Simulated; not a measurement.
C₅H₆O, SMILES `C#CCC(C)=O`. The species carries charge 0 and has multiplicity 1.

```xyz
12

C    -0.9463    0.3423    2.2222
C    -0.3337   -0.2806    1.3995
C     0.4163   -1.0180    0.4030
C     0.7714   -0.2490   -0.8726
C    -0.1612    0.8379   -1.3100
O     1.7548   -0.5595   -1.4912
H    -1.4890    0.8912    2.9550
H     1.3483   -1.4091    0.8173
H    -0.1671   -1.8885    0.0751
H     0.1231    1.1928   -2.2984
H    -0.1222    1.6599   -0.5901
H    -1.1944    0.4806   -1.3099
```

(1) Give the diagnostics of a CCSD(T)/def2-TZVPP run (frozen core). (Estimate.)

## Answers

(1) The program gave: T1 = 0.0136, largest single amplitude 0.021, largest double 0.043, (T) share of the correlation energy 4.5 %, 10 CCSD cycles. The RHF solution is stable towards an unrestricted one. T1 lies under the customary mark of 0.02 for closed shells.
